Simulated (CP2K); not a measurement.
# singlet [HO2]+: a chain of runs

We compute energy and gradient (singlet [HO2]+, BLYP/pcseg-0), then energy and gradient (doublet HO2, UBLYP/pcseg-1), then energy and gradient (singlet [HO2]+, BLYP/pcseg-1), then energy and gradient (doublet HO2, UBLYP/aug-pcseg-1), then energy and forces (singlet [HO2]+, BLYP/aug-pcseg-1), then energy and forces (doublet HO2, UBLYP/pcseg-2), then energy and gradient (singlet [HO2]+, BLYP/pcseg-2) of HO2. 

The results are computed with CP2K 2026.2.

**1. The molecule**

[HO2]+: 3 atoms, total charge +1, spin state singlet. SMILES of the parent species: `[O]O`. The coordinates come from a PBE0-D4/def2-TZVP relaxation. That shape belongs to the parent species and isn't relaxed for this state.

Bond lengths: O1–O2 1.309 Å, O2–H3 0.975 Å. Angles: O1–O2–H3 105.8°.

**2. Energy and gradient at BLYP/pcseg-0 (run 1)**

Contents of molecule.xyz:

```xyz
3

O     -0.355150     0.941950    -0.088650
O     -0.244540    -0.359400    -0.172440
H      0.599690    -0.582550     0.261090
```

Contents of mol.inp:

```
&GLOBAL
  PROJECT_NAME mol
  RUN_TYPE ENERGY_FORCE
  PRINT_LEVEL MEDIUM
&END GLOBAL

&FORCE_EVAL
  METHOD Quickstep
  &DFT
    BASIS_SET_FILE_NAME ./pcseg_0.basis
    POTENTIAL_FILE_NAME POTENTIAL
    CHARGE 1
    MULTIPLICITY 1
    &QS
      METHOD GAPW
      EPS_DEFAULT 1.0E-10
    &END QS
    &MGRID
      CUTOFF 280
      REL_CUTOFF 50
      NGRIDS 4
    &END MGRID
    &POISSON
      PERIODIC NONE
      POISSON_SOLVER MULTIPOLE
    &END POISSON
    &SCF
      SCF_GUESS ATOMIC
      EPS_SCF 1.0E-06
      MAX_SCF 100
      ADDED_MOS 5
      &DIAGONALIZATION
        ALGORITHM STANDARD
      &END DIAGONALIZATION
      &MIXING
        METHOD BROYDEN_MIXING
        ALPHA 0.2
        NBUFFER 4
      &END MIXING
    &END SCF
    &XC
      &XC_FUNCTIONAL BLYP
      &END XC_FUNCTIONAL
    &END XC
    &PRINT
      &MOMENTS
        PERIODIC F
        REFERENCE COM
        MAX_MOMENT 1
      &END MOMENTS
      &MO ON
        ENERGIES T
        OCCUPATION_NUMBERS T
        NDIGITS 6
        &EACH
          QS_SCF 0
        &END EACH
        ADD_LAST NUMERIC
      &END MO
      &HIRSHFELD OFF
      &END HIRSHFELD
    &END PRINT
  &END DFT
  &SUBSYS
    &CELL
      ABC [angstrom] 9.2 9.7 8.6
      PERIODIC NONE
    &END CELL
    &TOPOLOGY
      COORD_FILE_NAME molecule.xyz
      COORD_FILE_FORMAT XYZ
      &CENTER_COORDINATES
      &END CENTER_COORDINATES
    &END TOPOLOGY
    &KIND O
      BASIS_SET pcseg-0
      POTENTIAL ALL
    &END KIND
    &KIND H
      BASIS_SET pcseg-0
      POTENTIAL ALL
    &END KIND
  &END SUBSYS
  &PRINT
    &FORCES ON
    &END FORCES
  &END PRINT
&END FORCE_EVAL
```

The run is started by

```console
$ OMP_NUM_THREADS=2 cp2k.psmp -i mol.inp > mol.out 2>&1
```

The program printed:

```text
CP2K| version string:                                       CP2K version 2026.2
 CP2K| Input file name                                                   mol.inp

[... 232 lines left out ...]
  Decoupling Energy:                                               0.0822979735
[... 25 lines left out ...]
  Decoupling Energy:                                               0.0897307835
[... 25 lines left out ...]
  Decoupling Energy:                                               0.0832355666
[... 25 lines left out ...]
  Decoupling Energy:                                               0.0898965550
[... 25 lines left out ...]
  Decoupling Energy:                                               0.0825266698
[... 25 lines left out ...]
  Decoupling Energy:                                               0.0899372368
[... 25 lines left out ...]
  Decoupling Energy:                                               0.0853499890
[... 35 lines left out ...]
  Exchange-correlation energy:                                 -6.29046821798902
[... 1 line left out ...]
  GAPW| Exc from hard and soft atomic rho1:                   -10.61969168547671
  GAPW| local Eh = 1 center integrals:                        -14.60586628357125

  Total energy:                                              -149.85779904082347

 *******************************************************************************
 *   ___                                                                       *
 *  /   \                                                                      *
 * [ABORT]                                                                     *
 *  \___/     SCF run NOT converged. To continue the calculation regardless,   *
 *    |             please set the keyword IGNORE_CONVERGENCE_FAILURE.         *
 *  O/|                                                                        *
 * /| |                                                                        *
 * / \                                                            qs_scf.F:702 *
 *******************************************************************************

 ===== Routine Calling Stack =====

            4 scf_env_do_scf
            3 qs_energies
            2 qs_forces
            1 CP2K

Program received signal SIGABRT: Process abort signal.
```

It took 24 s on 2 threads of Arm Neoverse V2, shared host; peak memory 0.67 GiB.

The run stopped without converging.

**3. Doublet neutral HO2: energy and gradient at UBLYP/pcseg-1 (run 2)**

molecule.xyz is that of step 2.

Contents of molecule.inp:

```
&GLOBAL
   PROJECT molecule
   RUN_TYPE ENERGY_FORCE
   PRINT_LEVEL MEDIUM
&END

&FORCE_EVAL
   METHOD QUICKSTEP
   &DFT
      BASIS_SET_FILE_NAME ./pcseg_1.basis
      POTENTIAL_FILE_NAME POTENTIAL
      CHARGE 0
      MULTIPLICITY 2
      UKS T
      &QS
         METHOD GAPW
         EPS_DEFAULT 1.0E-10
      &END
      &MGRID
         CUTOFF 280
         REL_CUTOFF 50
         NGRIDS 4
      &END
      &POISSON
         PERIODIC NONE
         POISSON_SOLVER MULTIPOLE
      &END
      &SCF
         SCF_GUESS ATOMIC
         EPS_SCF 1.0E-06
         MAX_SCF 50
         &OT ON
            MINIMIZER DIIS
            PRECONDITIONER FULL_SINGLE_INVERSE
         &END
         &OUTER_SCF
            EPS_SCF 1.0E-06
            MAX_SCF 5
         &END
      &END
      # exchange and correlation
      &XC
         &XC_FUNCTIONAL BLYP
         &END
      &END
      # extra output
      &PRINT
         &MOMENTS
            PERIODIC F
            REFERENCE COM
            MAX_MOMENT 1
         &END
         &MO_CUBES
            NLUMO 1
            NHOMO -1
            WRITE_CUBE F
         &END
         &HIRSHFELD OFF
         &END
      &END
   &END
   &SUBSYS
      # vacuum box
      &CELL
         ABC [angstrom] 9.2 9.7 8.6
         PERIODIC NONE
      &END
      &TOPOLOGY
         COORD_FILE_NAME molecule.xyz
         COORD_FILE_FORMAT XYZ
         &CENTER_COORDINATES
         &END
      &END
      &KIND O
         BASIS_SET pcseg-1
         POTENTIAL ALL
      &END
      &KIND H
         BASIS_SET pcseg-1
         POTENTIAL ALL
      &END
   &END
   # extra output
   &PRINT
      &FORCES ON
      &END
   &END
&END
```

The run is started by

```console
$ OMP_NUM_THREADS=2 cp2k.psmp -i molecule.inp > molecule.out 2>&1
```

The program printed:

```text
CP2K| version string:                                       CP2K version 2026.2
 CP2K| Input file name                                              molecule.inp

[... 257 lines left out ...]
  Decoupling Energy:                                               0.0002117476
[... 81 lines left out ...]
  Decoupling Energy:                                               0.0002467002
[... 106 lines left out ...]
  Decoupling Energy:                                               0.0002571408
[... 106 lines left out ...]
  Decoupling Energy:                                               0.0002496188
[... 106 lines left out ...]
  Decoupling Energy:                                               0.0002498146
[... 81 lines left out ...]
  Decoupling Energy:                                               0.0002485808
[... 106 lines left out ...]
  Decoupling Energy:                                               0.0002486070
[... 106 lines left out ...]
  Decoupling Energy:                                               0.0002485954
[... 91 lines left out ...]
  Exchange-correlation energy:                                 -7.44782243790663
[... 1 line left out ...]
  GAPW| Exc from hard and soft atomic rho1:                    -9.99997141081727
  GAPW| local Eh = 1 center integrals:                        -16.03238023063664

  Total energy:                                              -150.82824591776406

  outer SCF iter =    6 RMS gradient =   0.20E-02 energy =       -150.8282459178
  outer SCF loop FAILED to converge after    6 iterations or  300 steps

 *******************************************************************************
 *   ___                                                                       *
 *  /   \                                                                      *
 * [ABORT]                                                                     *
 *  \___/     SCF run NOT converged. To continue the calculation regardless,   *
 *    |             please set the keyword IGNORE_CONVERGENCE_FAILURE.         *
 *  O/|                                                                        *
 * /| |                                                                        *
 * / \                                                            qs_scf.F:702 *
 *******************************************************************************

 ===== Routine Calling Stack =====

            4 scf_env_do_scf
            3 qs_energies
            2 qs_forces
            1 CP2K

Program received signal SIGABRT: Process abort signal.
```

It took 1.9 min on 2 threads of Arm Neoverse V2, shared host; peak memory 0.59 GiB.

The run stopped without converging.

Runs 3 to 4 aren't shown in full; the table further down has their settings and results.

**4. Energy and gradient at BLYP/aug-pcseg-1 (run 5)**

molecule.xyz is that of step 3.

Contents of run.inp:

```
&GLOBAL
  PROJECT_NAME run
  RUN_TYPE ENERGY_FORCE
  PRINT_LEVEL MEDIUM
&END GLOBAL

&FORCE_EVAL
  METHOD QUICKSTEP
  &DFT
    BASIS_SET_FILE_NAME ./aug_pcseg_1.basis
    POTENTIAL_FILE_NAME POTENTIAL
    CHARGE 1
    MULTIPLICITY 1
    &QS
      METHOD GAPW
      EPS_DEFAULT 1.0E-10
    &END QS
    ! plane-wave cutoff in Ry
    &MGRID
      CUTOFF 280
      REL_CUTOFF 50
      NGRIDS 4
    &END MGRID
    ! isolated system
    &POISSON
      PERIODIC NONE
      POISSON_SOLVER MULTIPOLE
    &END POISSON
    ! self-consistent field
    &SCF
      SCF_GUESS ATOMIC
      EPS_SCF 1.0E-06
      MAX_SCF 100
      ADDED_MOS 5
      &DIAGONALIZATION
        ALGORITHM STANDARD
      &END DIAGONALIZATION
      &MIXING
        METHOD BROYDEN_MIXING
        ALPHA 0.2
        NBUFFER 4
      &END MIXING
    &END SCF
    &XC
      &XC_FUNCTIONAL BLYP
      &END XC_FUNCTIONAL
    &END XC
    ! extra output
    &PRINT
      &MOMENTS
        PERIODIC F
        REFERENCE COM
        MAX_MOMENT 1
      &END MOMENTS
      &MO ON
        ENERGIES T
        OCCUPATION_NUMBERS T
        NDIGITS 6
        &EACH
          QS_SCF 0
        &END EACH
        ADD_LAST NUMERIC
      &END MO
      &HIRSHFELD OFF
      &END HIRSHFELD
    &END PRINT
  &END DFT
  ! atoms, cell and kinds
  &SUBSYS
    ! vacuum box
    &CELL
      ABC [angstrom] 9.2 9.7 8.6
      PERIODIC NONE
    &END CELL
    &TOPOLOGY
      COORD_FILE_NAME molecule.xyz
      COORD_FILE_FORMAT XYZ
      &CENTER_COORDINATES
      &END CENTER_COORDINATES
    &END TOPOLOGY
    &KIND O
      BASIS_SET aug-pcseg-1
      POTENTIAL ALL
    &END KIND
    &KIND H
      BASIS_SET aug-pcseg-1
      POTENTIAL ALL
    &END KIND
  &END SUBSYS
  ! extra output
  &PRINT
    &FORCES ON
    &END FORCES
  &END PRINT
&END FORCE_EVAL
```

The run is started by

```console
$ OMP_NUM_THREADS=2 cp2k.psmp run.inp > run.out
```

The program printed:

```text
CP2K| version string:                                       CP2K version 2026.2
 CP2K| Input file name                                                   run.inp

[... 244 lines left out ...]
  Decoupling Energy:                                               0.0882767136
[... 25 lines left out ...]
  Decoupling Energy:                                               0.0881050123
[... 25 lines left out ...]
  Decoupling Energy:                                               0.0881018982
[... 25 lines left out ...]
  Decoupling Energy:                                               0.0881013886
[... 25 lines left out ...]
  Decoupling Energy:                                               0.0881018157
[... 25 lines left out ...]
  Decoupling Energy:                                               0.0881015775
[... 25 lines left out ...]
  Decoupling Energy:                                               0.0881018645
[... 35 lines left out ...]
  Exchange-correlation energy:                                 -6.99632876473477
[... 1 line left out ...]
  GAPW| Exc from hard and soft atomic rho1:                    -9.96722271685098
  GAPW| local Eh = 1 center integrals:                        -16.10951459538290

  Total energy:                                              -150.43948068780165

 *******************************************************************************
 *   ___                                                                       *
 *  /   \                                                                      *
 * [ABORT]                                                                     *
 *  \___/     SCF run NOT converged. To continue the calculation regardless,   *
 *    |             please set the keyword IGNORE_CONVERGENCE_FAILURE.         *
 *  O/|                                                                        *
 * /| |                                                                        *
 * / \                                                            qs_scf.F:702 *
 *******************************************************************************

 ===== Routine Calling Stack =====

            4 scf_env_do_scf
            3 qs_energies
            2 qs_forces
            1 CP2K

Program received signal SIGABRT: Process abort signal.
```

Wall time 25 s (2 threads of Arm Neoverse V2, shared host); peak memory 0.66 GiB.

The run stopped without converging.

Run 6 isn't shown in full; the table further down has it.

**5. Energy and forces at BLYP/pcseg-2 (run 7)**

molecule.xyz is that of step 4.

Contents of mol.inp:

```
&GLOBAL
  PROJECT_NAME mol
  RUN_TYPE ENERGY_FORCE
  PRINT_LEVEL MEDIUM
&END

&FORCE_EVAL
  METHOD QS
  &DFT
    BASIS_SET_FILE_NAME ./pcseg_2.basis
    POTENTIAL_FILE_NAME POTENTIAL
    CHARGE 1
    MULTIPLICITY 1
    &QS
      METHOD GAPW
      EPS_DEFAULT 1.0E-10
    &END
    &MGRID
      CUTOFF 280
      REL_CUTOFF 50
      NGRIDS 4
    &END
    ! isolated system
    &POISSON
      PERIODIC NONE
      POISSON_SOLVER MULTIPOLE
    &END
    ! self-consistent field
    &SCF
      SCF_GUESS ATOMIC
      EPS_SCF 1.0E-06
      MAX_SCF 100
      ADDED_MOS 5
      &DIAGONALIZATION
        ALGORITHM STANDARD
      &END
      &MIXING
        METHOD BROYDEN_MIXING
        ALPHA 0.2
        NBUFFER 4
      &END
    &END
    &XC
      &XC_FUNCTIONAL BLYP
      &END
    &END
    ! extra output
    &PRINT
      &MOMENTS
        PERIODIC F
        REFERENCE COM
        MAX_MOMENT 1
      &END
      &MO ON
        ENERGIES T
        OCCUPATION_NUMBERS T
        NDIGITS 6
        &EACH
          QS_SCF 0
        &END
        ADD_LAST NUMERIC
      &END
      &HIRSHFELD OFF
      &END
    &END
  &END
  &SUBSYS
    &CELL
      ABC [angstrom] 9.2 9.7 8.6
      PERIODIC NONE
    &END
    &TOPOLOGY
      COORD_FILE_NAME molecule.xyz
      COORD_FILE_FORMAT XYZ
      &CENTER_COORDINATES
      &END
    &END
    &KIND O
      BASIS_SET pcseg-2
      POTENTIAL ALL
    &END
    &KIND H
      BASIS_SET pcseg-2
      POTENTIAL ALL
    &END
  &END
  ! extra output
  &PRINT
    &FORCES ON
    &END
  &END
&END
```

The run is started by

```console
$ OMP_NUM_THREADS=2 cp2k.psmp -i mol.inp > mol.out 2>&1
```

The program printed:

```text
CP2K| version string:                                       CP2K version 2026.2
 CP2K| Input file name                                                   mol.inp

[... 244 lines left out ...]
  Decoupling Energy:                                               0.0881846745
[... 25 lines left out ...]
  Decoupling Energy:                                               0.0879690341
[... 25 lines left out ...]
  Decoupling Energy:                                               0.0879789779
[... 25 lines left out ...]
  Decoupling Energy:                                               0.0879790760
[... 25 lines left out ...]
  Decoupling Energy:                                               0.0879791997
[... 25 lines left out ...]
  Decoupling Energy:                                               0.0879790386
[... 25 lines left out ...]
  Decoupling Energy:                                               0.0879790444
[... 35 lines left out ...]
  Exchange-correlation energy:                                 -6.99252971497152
[... 1 line left out ...]
  GAPW| Exc from hard and soft atomic rho1:                    -9.98992762242114
  GAPW| local Eh = 1 center integrals:                        -16.09600269641413

  Total energy:                                              -150.52660846985708

 *******************************************************************************
 *   ___                                                                       *
 *  /   \                                                                      *
 * [ABORT]                                                                     *
 *  \___/     SCF run NOT converged. To continue the calculation regardless,   *
 *    |             please set the keyword IGNORE_CONVERGENCE_FAILURE.         *
 *  O/|                                                                        *
 * /| |                                                                        *
 * / \                                                            qs_scf.F:702 *
 *******************************************************************************

 ===== Routine Calling Stack =====

            4 scf_env_do_scf
            3 qs_energies
            2 qs_forces
            1 CP2K

Program received signal SIGABRT: Process abort signal.
```

Run time: 27 s. Hardware: 2 threads of Arm Neoverse V2, shared host; peak memory 0.66 GiB.

No converged result was reached.

**6. All runs side by side**

| run | level | iteration cap | solver | mixing | partner | energy (Eh) | wall time |
| --- | --- | --- | --- | --- | --- | --- | --- |
| 1 | BLYP/pcseg-0 | 100 | DIAG | BROYDEN_MIXING | cation | not converged | 24 s |
| 2 | UBLYP/pcseg-1 | 50 | OT | – | base | not converged | 1.9 min |
| 3 | BLYP/pcseg-1 | 100 | DIAG | BROYDEN_MIXING | cation | not converged | 24 s |
| 4 | UBLYP/aug-pcseg-1 | 50 | OT | – | base | not converged | 2.1 min |
| 5 | BLYP/aug-pcseg-1 | 100 | DIAG | BROYDEN_MIXING | cation | not converged | 25 s |
| 6 | UBLYP/pcseg-2 | 50 | OT | – | base | -150.966534 | 92 s |
| 7 | BLYP/pcseg-2 | 100 | DIAG | BROYDEN_MIXING | cation | not converged | 27 s |

**7. Results**

| quantity | value |
| --- | --- |
| doublet neutral HO2, run 6: total energy | -150.96653 Eh |
| doublet neutral HO2, run 6: dipole moment | 2.33 D |
| doublet neutral HO2, run 6: HOMO energy (highest over α and β) | -6.14 eV |
| doublet neutral HO2, run 6: LUMO energy (lowest over α and β) | -4.63 eV |
| doublet neutral HO2, run 6: ⟨S²⟩ | 0.752 |
| doublet neutral HO2, run 6: largest force on an atom | 1.941 eV/Å |

All runs together took 7.2 min, the longest 2.1 min. 6 of the 7 runs gave no usable result.
